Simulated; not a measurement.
Born–Oppenheimer molecular dynamics of C2H6O + H4N (14 atoms, charge 1, multiplicity 1). It starts from a relaxed structure.

All numbers below come from an electronic-structure code, RKS BLYP-D4/STO-3G.

```
ensemble                      : NVE (velocity Verlet)
time step                     : 0.5 fs
steps asked                   : 400
starting velocities drawn for : 500 K
masses                        : H 2.014 u
seed                          : 116622
```

First frame:

```xyz
14
Properties=species:S:1:pos:R:3
N -0.230 0.093 -2.127
H -0.974 0.758 -2.495
H -0.686 -0.864 -2.051
H 0.290 0.483 -1.043
H 0.508 0.017 -2.888
C -0.655 -0.450 1.563
C 0.806 -0.165 1.083
O 0.871 0.875 -0.031
H -0.611 -1.209 2.372
H -1.283 -0.851 0.742
H -1.124 0.468 1.974
H 1.292 -1.070 0.645
H 1.443 0.227 1.914
H 0.353 1.689 0.342
```

What does the run give?

All steps were run.

```yaml
steps_done: 400
time_covered: 200 fs
mean_temperature_over_the_second_half: 264 K
spread_of_the_potential_energy_over_the_second_half: 4.2 meV per atom
mean_potential_energy_of_the_second_half_above_the_start: 26.3 meV per atom
```

The conserved energy stayed within 0.2 meV per atom of its start (net change 0.077 meV per atom), so the integration is sound. Over the second half the temperature averaged 0.53 of the 500 K drawn at the start: a run that starts near a minimum puts about half its kinetic energy into the potential. A run of 0.2 ps of so small a system gives no equilibrium averages. Limits of this set-up: minimal basis.

What happens to the structure?

No bond is clearly made or broken; grazing contacts change: N1–H4 1.26 → 1.28 Å. It ends as C2H6O + H + H3N (total charge +1). Pairs count as bonded within 1.25 times the sum of covalent radii (0.12 Å more for H–H). Another seed would give other details.

How do temperature and energy run in time?


```
time (fs)  T (K)  potential energy less start (eV)  conserved less start (meV/atom)
        0    500                             0.000                             0.00
     16.5    276                             0.350                             0.15
       33    293                             0.323                             0.10
     49.5    228                             0.423                             0.12
       66    294                             0.321                             0.12
     82.5    308                             0.300                             0.10
       99    292                             0.325                             0.12
    115.5    304                             0.305                             0.11
      132    299                             0.312                             0.08
    148.5    220                             0.436                             0.13
      165    262                             0.371                             0.13
    181.5    299                             0.313                             0.09
      198    275                             0.350                             0.11
```

The run took 6.6 min on 1 thread of Intel(R) Xeon(R) 6975P-C (Granite Rapids), with other jobs on the host, peak memory 0.1 GiB.
